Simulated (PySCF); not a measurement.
C3H4ClF.
Geometry (PBE0-D3(BJ)/def2-SVP, Å), atoms numbered from 1 in this order:
```
atom  x, y, z in Å
C1    -1.144    0.167   -0.307
C2     0.269    0.360    0.098
F3     0.600    1.634    0.296
C4     1.174   -0.608    0.266
Cl5    2.797   -0.301    0.738
H6    -1.350    0.714   -1.242
H7    -1.821    0.569    0.464
H8    -1.373   -0.895   -0.460
H9     0.916   -1.655    0.107
```

Computed with EOM-IP-CCSD/aug-cc-pVDZ in PySCF, restricted Hartree–Fock reference, 9 core orbitals frozen, non-relativistic, gas phase, PBE0-D3(BJ)/def2-SVP geometry.

Hartree–Fock orbital energies give these Koopmans values (eV): HOMO 9.74, HOMO-1 12.39, HOMO-2 13.82, HOMO-3 14.90, HOMO-4 15.61, HOMO-5 15.98, HOMO-6 16.58, HOMO-7 18.51.

Task: What vertical ionisation energies does EOM-IP-CCSD give?

Result: 
```json
{"leading hole (HF orbital)": "HOMO", "Koopmans (eV)": "9.74", "EOM-IP-CCSD (eV)": "9.40", "change (eV)": "-0.34", "one-hole share": "0.96"}
{"leading hole (HF orbital)": "HOMO-1", "Koopmans (eV)": "12.39", "EOM-IP-CCSD (eV)": "11.50", "change (eV)": "-0.89", "one-hole share": "0.96"}
{"leading hole (HF orbital)": "HOMO-2", "Koopmans (eV)": "13.82", "EOM-IP-CCSD (eV)": "12.82", "change (eV)": "-1.00", "one-hole share": "0.94"}
{"leading hole (HF orbital)": "HOMO-3", "Koopmans (eV)": "14.90", "EOM-IP-CCSD (eV)": "13.42", "change (eV)": "-1.48", "one-hole share": "0.95"}
{"leading hole (HF orbital)": "HOMO-4", "Koopmans (eV)": "15.61", "EOM-IP-CCSD (eV)": "14.30", "change (eV)": "-1.31", "one-hole share": "0.95"}
{"leading hole (HF orbital)": "HOMO-5", "Koopmans (eV)": "15.98", "EOM-IP-CCSD (eV)": "14.73", "change (eV)": "-1.25", "one-hole share": "0.95"}
{"leading hole (HF orbital)": "HOMO-6", "Koopmans (eV)": "16.58", "EOM-IP-CCSD (eV)": "15.17", "change (eV)": "-1.41", "one-hole share": "0.95"}
{"leading hole (HF orbital)": "HOMO-7", "Koopmans (eV)": "18.51", "EOM-IP-CCSD (eV)": "16.79", "change (eV)": "-1.72", "one-hole share": "0.94"}
```

Task: Does the order of the lines follow the orbital energies?

Result: Yes, no two lines change places. The corrections run from -1.72 to -0.34 eV, with a mean of -1.18 eV over the 8 lines; no line lies above its Koopmans value. Koopmans values leave out both the relaxation of the orbitals and the change in correlation energy.

Task: At what kinetic energies would He II light (40.81 eV) eject these electrons?

Result: 31.41 eV (HOMO), 29.31 eV (HOMO-1), 27.99 eV (HOMO-2), 27.39 eV (HOMO-3), 26.51 eV (HOMO-4), 26.08 eV (HOMO-5), 25.64 eV (HOMO-6), 24.02 eV (HOMO-7).

One root was sought for each valence orbital with −ε under 21 eV, eight at most, so deeper holes and satellites are missing; no vibrational structure.

Run time: the PySCF run behind this (9 atoms in its input) took 5.6 min of wall time on one thread of Arm Neoverse V1, with a peak memory of 2.9 GiB. The host was shared with other jobs.
